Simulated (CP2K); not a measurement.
**B3LYP/6-31G(d) (spherical functions) run of Si2H5Cl (SMILES [SiH3][SiH2]Cl)**

Aim: the energy change on altering one bond length of Si2H5Cl at B3LYP/6-31G* (spherical functions), from 2 runs. 

Program for the calculation: CP2K 2026.2.

2 further runs of the same task are left out: 2 set aside as unsound or not needed.

### 1 The molecule

The species is Si2H5Cl (8 atoms), meant as a singlet with charge 0. As SMILES, `[SiH3][SiH2]Cl`. The shape is that of a PBE0-D4/def2-TZVP optimisation.

Bond lengths: Si1–Si2 2.338 Å, Si2–Cl3 2.065 Å, Si1–H4 1.488 Å, Si1–H5 1.486 Å, Si1–H6 1.486 Å, Si2–H7 1.485 Å, Si2–H8 1.485 Å. Some angles: Si1–Si2–Cl3 108.7°, Si1–Si2–H7 111.9°, Si1–Si2–H8 111.8°, Cl3–Si2–H7 107.7°, Cl3–Si2–H8 107.7°, Si2–Si1–H4 109.6°, Si2–Si1–H5 109.6°, Si2–Si1–H6 109.6°, H7–Si2–H8 108.8°, H4–Si1–H5 109.3°.

### 2 A single-point energy at B3LYP/6-31G(d) (spherical functions)

Contents of run.inp:

```
&GLOBAL
 PROJECT run
 RUN_TYPE ENERGY
 PRINT_LEVEL MEDIUM
&END GLOBAL
&FORCE_EVAL
 METHOD Quickstep
 &DFT
  BASIS_SET_FILE_NAME ./6_31gs.basis
  POTENTIAL_FILE_NAME POTENTIAL
  &QS
   METHOD GAPW
   EPS_DEFAULT 1.0E-10
  &END QS
  &MGRID
   CUTOFF 280
   REL_CUTOFF 50
   NGRIDS 4
  &END MGRID
  &POISSON
   PERIODIC NONE
   POISSON_SOLVER MULTIPOLE
  &END POISSON
  &SCF
   SCF_GUESS ATOMIC
   EPS_SCF 1.0E-07
   MAX_SCF 150
   ADDED_MOS 5
   &DIAGONALIZATION
    ALGORITHM STANDARD
   &END DIAGONALIZATION
   &MIXING
    METHOD DIRECT_P_MIXING
    ALPHA 0.4
   &END MIXING
  &END SCF
  &XC
   &XC_FUNCTIONAL
    &HYB_GGA_XC_B3LYP
    &END HYB_GGA_XC_B3LYP
   &END XC_FUNCTIONAL
   &HF
    FRACTION 0.2
    &SCREENING
     EPS_SCHWARZ 1.0E-10
    &END SCREENING
    &MEMORY
     MAX_MEMORY 1050
    &END MEMORY
   &END HF
  &END XC
  &PRINT
   &MOMENTS
    PERIODIC F
    REFERENCE COM
    MAX_MOMENT 1
   &END MOMENTS
   &MO ON
    ENERGIES T
    OCCUPATION_NUMBERS T
    NDIGITS 6
    &EACH
     QS_SCF 0
    &END EACH
    ADD_LAST NUMERIC
   &END MO
   &LOWDIN ON
   &END LOWDIN
   &HIRSHFELD OFF
   &END HIRSHFELD
  &END PRINT
 &END DFT
 &SUBSYS
  &CELL
   ABC 11.5 10.8 10
   PERIODIC NONE
  &END CELL
  &COORD
   UNIT bohr
   Si    -1.3350915     1.6663605    -0.7375601
   Si     1.0835690    -1.7740749     0.6158617
   Cl     4.5950580    -0.4779117     1.7158713
   H     -3.8796077     0.7749767    -1.5363473
   H     -0.0648176     2.9115010    -2.9101782
   H     -1.6147710     3.5067648     1.3645712
   H     -0.0789906    -3.0666476     2.8183375
   H      1.4686951    -3.6488722    -1.4360029
  &END COORD
  &TOPOLOGY
   &CENTER_COORDINATES
   &END CENTER_COORDINATES
  &END TOPOLOGY
  &KIND Si
   BASIS_SET 6-31Gs
   POTENTIAL ALL
   LEBEDEV_GRID 194
   RADIAL_GRID 100
  &END KIND
  &KIND Cl
   BASIS_SET 6-31Gs
   POTENTIAL ALL
   LEBEDEV_GRID 194
   RADIAL_GRID 100
  &END KIND
  &KIND H
   BASIS_SET 6-31Gs
   POTENTIAL ALL
   LEBEDEV_GRID 194
   RADIAL_GRID 100
  &END KIND
 &END SUBSYS
&END FORCE_EVAL
```

Launch:

```bash
OMP_NUM_THREADS=1 cp2k.psmp run.inp > run.out
```

Log, cut to the lines that bear on the results:

```text
CP2K| version string:                                       CP2K version 2026.2
[...]
 GLOBAL| Method name                                                        CP2K
[...]
 GLOBAL| Run type                                                         ENERGY
[...]
 DFT| Spin restricted Kohn-Sham (RKS) calculation                            RKS
 DFT| Multiplicity                                                             1
[...]
 DFT| Charge                                                                   0
[...]
 FUNCTIONAL| HYB_GGA_XC_B3LYP:
[...]
 QS| Method:                                                                GAPW
[...]
 QS| Density cutoff [a.u.]:                                                140.0
[...]
 QS| Relative density cutoff [a.u.]:                                        25.0
[...]
                             - Atoms:                                          8
[...]
                             - Spherical basis functions:                     64
[...]
 Number of electrons:                                                         50
[...]
     1 P_Mix/Diag. 0.40E+00    4.5     0.34350430     -1042.3831388385 -1.04E+03
[...]
    13 DIIS/Diag.  0.47E-07    1.6     0.00000002     -1042.2228186751 -2.27E-13
  *** SCF run converged in    13 steps ***
[...]
  Overlap energy of the core charge distribution:               0.00000016153722
  Self energy of the core charge distribution:               -457.21561068051136
  Core Hamiltonian energy:                                   -586.81522467429420
  Hartree energy:                                             117.38206079276760
  Exchange-correlation energy:                                -13.66218377036948
  Hartree-Fock Exchange energy:                               -14.01358518174667
[...]
                     Mulliken Population Analysis
 #  Atom  Element  Kind  Atomic population                           Net charge
       1     Si       1         13.831535                              0.168465
       2     Si       1         13.676960                              0.323040
       3     Cl       2         17.258159                             -0.258159
       4     H        3          1.052540                             -0.052540
       5     H        3          1.043179                             -0.043179
       6     H        3          1.044076                             -0.044076
       7     H        3          1.046894                             -0.046894
       8     H        3          1.046657                             -0.046657
 # Total charge                             50.000000                  0.000000
[...]
  Dipole moment [Debye]
    X= -0.1665127E+01 Y= -0.3201970E+00 Z= -0.5662979E+00  Total=      1.7876992
 ENERGY| Total FORCE_EVAL ( QS ) energy [hartree]          -1042.222818675139251
[...]
```

Wall time 24 s (1 thread of Arm Neoverse V2, shared host); peak memory 0.72 GiB.

### 3 The distorted shape

Contents of qs.inp:

```
&GLOBAL
  PROJECT_NAME qs
  RUN_TYPE ENERGY
  PRINT_LEVEL MEDIUM
&END GLOBAL

&FORCE_EVAL
  METHOD QS
  &DFT
    BASIS_SET_FILE_NAME ./6_31gs.basis
    POTENTIAL_FILE_NAME POTENTIAL
    CHARGE 0
    MULTIPLICITY 1
    &QS
      METHOD GAPW
      EPS_DEFAULT 1.0E-10
    &END QS
    &MGRID
      CUTOFF 280
      REL_CUTOFF 50
      NGRIDS 4
    &END MGRID
    &POISSON
      PERIODIC NONE
      POISSON_SOLVER MULTIPOLE
    &END POISSON
    &SCF
      SCF_GUESS ATOMIC
      EPS_SCF 1.0E-07
      MAX_SCF 80
      ADDED_MOS 10
      &DIAGONALIZATION
        ALGORITHM STANDARD
      &END DIAGONALIZATION
      &MIXING
        METHOD DIRECT_P_MIXING
        ALPHA 0.4
      &END MIXING
    &END SCF
    &XC
      &XC_FUNCTIONAL
        &HYB_GGA_XC_B3LYP
        &END HYB_GGA_XC_B3LYP
      &END XC_FUNCTIONAL
      &HF
        FRACTION 0.2
        &SCREENING
          EPS_SCHWARZ 1.0E-10
          SCREEN_ON_INITIAL_P F
        &END SCREENING
        &INTERACTION_POTENTIAL
          POTENTIAL_TYPE COULOMB
        &END INTERACTION_POTENTIAL
        &MEMORY
          MAX_MEMORY 1050
        &END MEMORY
      &END HF
    &END XC
    &PRINT
      &MOMENTS
        PERIODIC F
        REFERENCE COM
        MAX_MOMENT 1
      &END MOMENTS
      &MO ON
        ENERGIES T
        OCCUPATION_NUMBERS T
        NDIGITS 6
        &EACH
          QS_SCF 0
        &END EACH
        ADD_LAST NUMERIC
      &END MO
      &LOWDIN ON
      &END LOWDIN
      &HIRSHFELD OFF
      &END HIRSHFELD
    &END PRINT
  &END DFT
  &SUBSYS
    &CELL
      ABC [angstrom] 11.5 10.8 10.2
      PERIODIC NONE
    &END CELL
    &COORD
      Si    -0.614201     0.984421    -0.565162
      Si     0.665699    -0.836179     0.151038
      Cl     2.523899    -0.150279     0.733138
      H     -1.960701     0.512721    -0.987862
      H      0.057999     1.643321    -1.714862
      H     -0.762201     1.958321     0.547238
      H     -0.041800    -1.622800     1.491400
      H      0.869499    -1.828279    -0.934762
    &END COORD
    &TOPOLOGY
      &CENTER_COORDINATES
      &END CENTER_COORDINATES
    &END TOPOLOGY
    &KIND Si
      BASIS_SET 6-31Gs
      POTENTIAL ALL
      LEBEDEV_GRID 194
      RADIAL_GRID 100
    &END KIND
    &KIND Cl
      BASIS_SET 6-31Gs
      POTENTIAL ALL
      LEBEDEV_GRID 194
      RADIAL_GRID 100
    &END KIND
    &KIND H
      BASIS_SET 6-31Gs
      POTENTIAL ALL
      LEBEDEV_GRID 194
      RADIAL_GRID 100
    &END KIND
  &END SUBSYS
&END FORCE_EVAL
```

Launch:

```bash
OMP_NUM_THREADS=1 cp2k.psmp -i qs.inp -o qs.out
```

Log, cut to the lines that bear on the results:

```text
CP2K| version string:                                       CP2K version 2026.2
[...]
 GLOBAL| Method name                                                        CP2K
[...]
 GLOBAL| Run type                                                         ENERGY
[...]
 DFT| Spin restricted Kohn-Sham (RKS) calculation                            RKS
 DFT| Multiplicity                                                             1
[...]
 DFT| Charge                                                                   0
[...]
 FUNCTIONAL| HYB_GGA_XC_B3LYP:
[...]
 QS| Method:                                                                GAPW
[...]
 QS| Density cutoff [a.u.]:                                                140.0
[...]
 QS| Relative density cutoff [a.u.]:                                        25.0
[...]
                             - Atoms:                                          8
[...]
                             - Spherical basis functions:                     64
[...]
 Number of electrons:                                                         50
[...]
     1 P_Mix/Diag. 0.40E+00    4.5     0.32902233     -1042.3248395679 -1.04E+03
[...]
    13 DIIS/Diag.  0.22E-07    1.6     0.00000002     -1042.2109132533  0.00E+00
  *** SCF run converged in    13 steps ***
[...]
  Overlap energy of the core charge distribution:               0.00000012962209
  Self energy of the core charge distribution:               -457.21561068051136
  Core Hamiltonian energy:                                   -586.91502481757948
  Hartree energy:                                             117.47719372573185
  Exchange-correlation energy:                                -13.62792150452707
  Hartree-Fock Exchange energy:                               -14.00275267288017
[...]
  Dipole moment [Debye]
    X= -0.1511961E+01 Y= -0.9319047E-01 Z= -0.8469957E+00  Total=      1.7355435
 ENERGY| Total FORCE_EVAL ( QS ) energy [hartree]          -1042.210913253301442
[...]
```

It took 24 s on 1 thread of Arm Neoverse V2, shared host; peak memory 0.72 GiB.

### 4 Results

At B3LYP/6-31G* (spherical functions):

```
                                                          quantity           value
                                         first shape: total energy  -1042.22282 Eh
                                        first shape: dipole moment          1.79 D
                                          first shape: HOMO energy        -7.94 eV
                                          first shape: LUMO energy        -0.58 eV
                                        first shape: HOMO–LUMO gap         7.36 eV
                                     distorted shape: total energy  -1042.21091 Eh
                                    distorted shape: dipole moment          1.74 D
                                      distorted shape: HOMO energy        -7.96 eV
                                      distorted shape: LUMO energy        -0.61 eV
                                    distorted shape: HOMO–LUMO gap         7.35 eV
energy change with the Si2–H7 bond stretched from 1.485 to 1.708 Å        0.324 eV
```

What this shows: With the Si2–H7 bond stretched from 1.485 to 1.708 Å the energy rises by 0.32 eV (31.3 kJ/mol). The first shape isn't relaxed at this level, so the change isn't measured from a minimum.
